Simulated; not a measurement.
Consider the substitution at a C–O bond: `N=C=C(O)O` + NH₃ → `N=C=C(N)O` + H₂O.

Program: an electronic-structure code. Geometries: PBE0-D4/def2-TZVP. ΔE: electronic, gas phase. CBS: MP2 limit from def2 TZ/QZ plus the TZ coupled-cluster correction, frozen cores. This one scheme is used for every species. Functionals use def2-TZVPP. B3LYP here is the variant with VWN-RPA as its local correlation; programs differ in this. HSE06 is defined as in plane-wave codes. Each species was taken in one conformer, which may not be the lowest.

```tsv
level	ΔE (kJ/mol)	difference from CCSD(T)/CBS
PBE-D4	-16.6	3.9
BLYP-D4	-15.4	5.1
r2SCAN-D4	-15.5	5.0
B97M-V	-12.7	7.8
PBE0-D4	-17.5	3.0
B3LYP-D4	-15.8	4.7
r2SCANh-D4	-16.0	4.5
r2SCAN0-D4	-16.6	3.9
HSE06-D4	-17.4	3.1
BHLYP-D4	-15.6	4.9
ωB97X-V	-13.9	6.6
ωB97M-V	-14.3	6.2
B2PLYP	-15.9	4.6
PBE-QIDH	-18.7	1.8
PBE	-15.1	5.4
revPBE	-14.2	6.3
BLYP	-12.1	8.4
r2SCAN	-15.1	5.4
PBE0	-16.1	4.4
B3LYP	-13.3	7.2
r2SCAN0	-16.1	4.4
HSE06	-16.2	4.3
BHLYP	-13.8	6.7
CAM-B3LYP	-12.7	7.8
RPA@PBE/def2-TZVPP	-14.3	6.2
HF/def2-SVP	-7.8	12.7
MP2/def2-SVP	-12.8	7.7
CCSD/def2-SVP	-8.9	11.6
CCSD(T)/def2-SVP	-8.7	11.8
HF/def2-TZVPP	-11.6	8.9
MP2/def2-TZVPP	-21.6	-1.1
SCS-MP2/def2-TZVPP	-18.3	2.2
CCSD/def2-TZVPP	-16.0	4.5
CCSD(T)/def2-TZVPP	-16.4	4.1
HF/def2-QZVPP	-12.2	8.3
MP2/def2-QZVPP	-24.2	-3.7
SCS-MP2/def2-QZVPP	-20.8	-0.3
HF/CBS(def2)	-12.3	8.2
MP2/CBS(def2)	-25.7	-5.2
CCSD/CBS(def2)	-20.1	0.4
CCSD(T)/CBS	-20.5	0
```

Largest T1 diagnostic among the species: 0.014.

Leaving LDA and LC-ωPBE aside and taking each functional with its dispersion term where it has one, the values spread over 5.9 kJ/mol, from PBE-QIDH to B97M-V. In def2-TZVPP, CCSD(T) changes the Hartree–Fock value by −4.8 kJ/mol (the triples alone add −0.4 kJ/mol) and MP2 changes it by −10.0 kJ/mol.

CCSD(T)/CBS has its own doubt, a few kJ/mol and more with outer-core shells, so smaller differences from it don't rank the levels.

Wall times of runs on species here (3 to 9 atoms): BLYP-D4/def2-TZVPP single point (4 runs), 0.2 to 3.4 s each; BHLYP-D4/def2-TZVPP single point (4 runs), 0.25 to 4.5 s each; r2SCAN0-D4/def2-TZVPP single point (4 runs), 0.4 to 8.5 s each; B97M-V/def2-TZVPP single point (4 runs), 0.55 to 14 s each; PBE0-D4/def2-TZVP relaxation (4 runs), 0.8 to 75 s each; PBE0-D4/def2-TZVP vibrational analysis (4 runs), 0.8 s to 3.1 min each. They ran on 2 threads of various AMD EPYC and Arm Neoverse processors (where recorded). Some hosts were shared, so the times are rough. The program was a development build.
